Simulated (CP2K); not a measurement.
# CH3ClO3 (SMILES OC(O)(O)Cl) at PM6

Aim: the vertical ionisation energy of CH3ClO3 at PM6, from 2 runs. 

The results are computed with CP2K 2026.2.

## 1. The structure to begin with

CH3ClO3 has 8 atoms, charge 0, and is taken as a singlet. SMILES: `OC(O)(O)Cl`. Geometry: relaxed at GFN2-xTB. This is one conformer, not always the lowest.

Bond lengths: O1–C2 1.349 Å, C2–O3 1.349 Å, C2–O4 1.349 Å, C2–Cl5 1.896 Å, O1–H6 0.966 Å, O3–H7 0.966 Å, O4–H8 0.965 Å. Angles: O1–C2–O3 111.9°, O1–C2–O4 111.9°, O1–C2–Cl5 106.9°, O3–C2–O4 111.9°, O3–C2–Cl5 106.9°, O4–C2–Cl5 106.9°, C2–O1–H6 110.0°, C2–O3–H7 110.0°, C2–O4–H8 110.0°.

## 2. Energy and gradient at PM6

run.inp

```
&GLOBAL
  PROJECT run
  RUN_TYPE ENERGY_FORCE
  PRINT_LEVEL MEDIUM
&END GLOBAL

&FORCE_EVAL
  METHOD QS
  &DFT
    # Quickstep
    &QS
      METHOD PM6
      EPS_DEFAULT 1.0E-10
      &SE
        &COULOMB
          CUTOFF [angstrom] 50
          RC_RANGE [angstrom] 0
        &END COULOMB
        &EXCHANGE
          CUTOFF [angstrom] 50
          RC_RANGE [angstrom] 0
        &END EXCHANGE
      &END SE
    &END QS
    # no periodic images
    &POISSON
      PERIODIC NONE
      POISSON_SOLVER ANALYTIC
    &END POISSON
    &SCF
      SCF_GUESS ATOMIC
      EPS_SCF 1.0E-07
      MAX_SCF 30
      &OT
        MINIMIZER DIIS
        PRECONDITIONER FULL_SINGLE_INVERSE
      &END OT
      &OUTER_SCF
        EPS_SCF 1.0E-07
        MAX_SCF 5
      &END OUTER_SCF
    &END SCF
    &PRINT
      &MOMENTS
        PERIODIC F
        REFERENCE COM
        MAX_MOMENT 1
      &END MOMENTS
      &MO_CUBES
        NLUMO 1
        NHOMO -1
        WRITE_CUBE F
      &END MO_CUBES
      &HIRSHFELD OFF
      &END HIRSHFELD
    &END PRINT
  &END DFT
  &SUBSYS
    # vacuum box
    &CELL
      ABC 14.8 14.9 14.9
      PERIODIC NONE
    &END CELL
    &COORD
      O      6.055335     7.993405     8.609555
      C      6.977185     7.842575     7.636035
      O      8.051475     8.634505     7.833095
      O      7.327245     6.550305     7.469915
      Cl     6.167385     8.405765     6.017265
      H      6.011235     8.918445     8.882735
      H      8.788765     8.332525     7.287075
      H      6.555495     5.981555     7.584195
    &END COORD
  &END SUBSYS
  # extra output
  &PRINT
    &FORCES ON
    &END FORCES
  &END PRINT
&END FORCE_EVAL
```

Command:

```sh
OMP_NUM_THREADS=1 cp2k.psmp -i run.inp -o run.out
```

The program printed:

```text
CP2K| version string:                                       CP2K version 2026.2
[...]
 GLOBAL| Method name                                                        CP2K
[...]
 GLOBAL| Run type                                                   ENERGY_FORCE
[...]
                             - Atoms:                                          8
[...]
                             - Spherical basis functions:                     28
[...]
 Number of electrons:                                                         32
[...]
     1 OT DIIS     0.80E-01    0.0     0.26414167       -42.3105324285 -4.23E+01
[...]
    19 OT DIIS     0.80E-01    0.0     0.00000009       -47.5214446743 -5.19E-13
  *** SCF run converged in    19 steps ***
  Core-core repulsion energy [eV]:                           2578.62160320432076
  Core Hamiltonian energy [eV]:                             -2164.95010165593430
  Two-electron integral energy [eV]:                        -3413.59154799582120
  Electronic energy [eV]:                                   -3871.74587565384445
  Total energy [eV]:                                        -1293.12427244952414
  Atomic reference energy [eV]:                              1286.42733704815009
  Heat of formation [kcal/mol]:                              -154.43501138637751
[...]
 SE_DIPOLE| Moment [Debye]         -0.79135889       0.54985165      -1.57767651
 SE_DIPOLE| Derivative [a.u.]       0.00000000       0.00000000       0.00000000
 *** WARNING in qs_scf_post_se.F:140 :: Printing of MO cube files not ***
 *** implemented for Semi-Empirical method.                           ***
 ENERGY| Total FORCE_EVAL ( QS ) energy [hartree]            -47.521444674265638
 FORCES| Atomic forces [hartree/bohr]
 FORCES|   Atom     x               y               z               |f|
 FORCES|      1 -1.52311988E-02 -5.84280558E-03  1.69225930E-02   2.35053600E-02
 FORCES|      2 -1.71252778E-02  1.18979617E-02 -3.39601487E-02   3.98513278E-02
 FORCES|      3  1.40607931E-02  1.60261969E-02  9.96809220E-03   2.35352449E-02
 FORCES|      4  1.38525636E-02 -1.89669938E-02 -2.06874698E-03   2.35779577E-02
 FORCES|      5  2.26539921E-03 -1.58211103E-03  4.63088613E-03   5.39260746E-03
 FORCES|      6 -7.74707529E-03  1.60610499E-02  1.15165159E-02   2.12274501E-02
 FORCES|      7  1.98015978E-02  1.25870691E-03 -7.40935412E-03   2.11798524E-02
 FORCES|      8 -9.87680189E-03 -1.88520049E-02  4.00162515E-04   2.12863673E-02
 FORCES| Sum     1.21430643E-15  3.19189120E-16 -1.56125113E-16
 FORCES| Total atomic force                                       1.26522601E-15
[...]
```

Run time: 0.64 s. Hardware: 1 thread of Arm Neoverse V1, shared host.

## 3. The doublet cation, same level

job.inp

```
&global
 project job
 run_type ENERGY_FORCE
 print_level MEDIUM
&end global

&force_eval
 method QS
 &dft
  charge 1
  multiplicity 2
  lsd T
  &qs
   method PM6
   eps_default 1.0E-10
   &se
    &coulomb
     cutoff [angstrom] 50
     rc_range [angstrom] 0
    &end coulomb
    &exchange
     cutoff [angstrom] 50
     rc_range [angstrom] 0
    &end exchange
   &end se
  &end qs
  &poisson
   periodic NONE
   poisson_solver ANALYTIC
  &end poisson
  &scf
   scf_guess ATOMIC
   eps_scf 1.0E-07
   max_scf 150
   added_mos 8
   &diagonalization
    algorithm STANDARD
   &end diagonalization
   &mixing
    method DIRECT_P_MIXING
    alpha 0.4
   &end mixing
  &end scf
  &print
   &moments
    periodic F
    reference COM
    max_moment 1
   &end moments
   &mo ON
    energies T
    occupation_numbers T
    ndigits 6
    &each
     qs_scf 0
    &end each
    add_last NUMERIC
   &end mo
   &hirshfeld OFF
   &end hirshfeld
  &end print
 &end dft
 &subsys
  &cell
   abc [angstrom] 14.8 14.9 14.9
   periodic NONE
  &end cell
  &coord
   O      6.055335     7.993405     8.609555
   C      6.977185     7.842575     7.636035
   O      8.051475     8.634505     7.833095
   O      7.327245     6.550305     7.469915
   Cl     6.167385     8.405765     6.017265
   H      6.011235     8.918445     8.882735
   H      8.788765     8.332525     7.287075
   H      6.555495     5.981555     7.584195
  &end coord
 &end subsys
 &print
  &forces ON
  &end forces
 &end print
&end force_eval
```

Command:

```sh
OMP_NUM_THREADS=1 cp2k.psmp -i job.inp > job.out 2>&1
```

The program printed:

```text
CP2K| version string:                                       CP2K version 2026.2
[...]
 GLOBAL| Method name                                                        CP2K
[...]
 GLOBAL| Run type                                                   ENERGY_FORCE
[...]
                             - Atoms:                                          8
[...]
                             - Spherical basis functions:                     28
[...]
 Number of electrons:                                                         16
[...]
     1 P_Mix/Diag. 0.40E+00    0.0     0.35285068       -41.6918535175 -4.17E+01
[...]
   136 DIIS/Diag.  0.42E-08    0.0     0.00000002       -47.0978144432  6.39E-09
  *** SCF run converged in   136 steps ***
  Core-core repulsion energy [eV]:                           2578.62160320432076
  Core Hamiltonian energy [eV]:                             -2100.03438413928870
  Two-electron integral energy [eV]:                        -3520.36785336579305
  Electronic energy [eV]:                                   -3860.21831082218523
  Total energy [eV]:                                        -1281.59670761786447
  Atomic reference energy [eV]:                              1286.42733704815009
  Heat of formation [kcal/mol]:                               111.39696986124467
[...]
 SE_DIPOLE| Moment [Debye]         -0.35502305       0.24601077      -0.70652000
 SE_DIPOLE| Derivative [a.u.]       0.00000000       0.00000000       0.00000000
 ENERGY| Total FORCE_EVAL ( QS ) energy [hartree]            -47.097814443166357
 FORCES| Atomic forces [hartree/bohr]
 FORCES|   Atom     x               y               z               |f|
 FORCES|      1 -1.73373309E-02 -1.39104431E-02 -8.04503453E-03   2.36390789E-02
 FORCES|      2  1.55615867E-02 -1.08150957E-02  3.13026393E-02   3.65921372E-02
 FORCES|      3 -9.98287405E-03  2.11843682E-02  5.90476404E-04   2.34261370E-02
 FORCES|      4  1.45721414E-02  1.60017273E-03 -1.84770233E-02   2.35861877E-02
 FORCES|      5 -6.79205431E-03  4.72076439E-03 -1.34691372E-02   1.58061784E-02
 FORCES|      6 -9.34672924E-03  3.01658844E-02  1.88749309E-02   3.67913705E-02
 FORCES|      7  3.38162393E-02 -2.50908168E-03 -1.40889329E-02   3.67196346E-02
 FORCES|      8 -2.04909790E-02 -3.04365692E-02  3.31208134E-03   3.68406684E-02
 FORCES| Sum     1.85962357E-15  1.36002321E-15  1.05644660E-15
 FORCES| Total atomic force                                       2.53454973E-15
[...]
```

Run time: 0.62 s. Hardware: 1 thread of Arm Neoverse V1, shared host.

## 4. Outcome

Level: PM6.

| quantity | value |
| --- | --- |
| singlet CH3ClO3: total energy | -47.52144 Eh |
| singlet CH3ClO3: dipole moment | 1.85 D |
| singlet CH3ClO3: heat of formation at this unrelaxed shape | -154.4 kcal/mol |
| singlet CH3ClO3: largest force on an atom | 2.049 eV/Å |
| doublet cation: total energy | -47.09781 Eh |
| doublet cation: HOMO energy (highest over α and β) | -17.08 eV |
| doublet cation: LUMO energy (lowest over α and β) | -11.25 eV |
| doublet cation: heat of formation at this unrelaxed shape | 111.4 kcal/mol |
| doublet cation: largest force on an atom | 1.894 eV/Å |
| vertical ionisation energy (to the doublet cation) | 11.528 eV |

Removing an electron at fixed nuclei costs 11.53 eV (1112 kJ/mol). The largest force (singlet CH3ClO3) is 2.05 eV/Å: the shape isn't a stationary point for this species at this level. Mulliken charges (singlet CH3ClO3) run from -0.49 on O4 to +0.73 on C2.
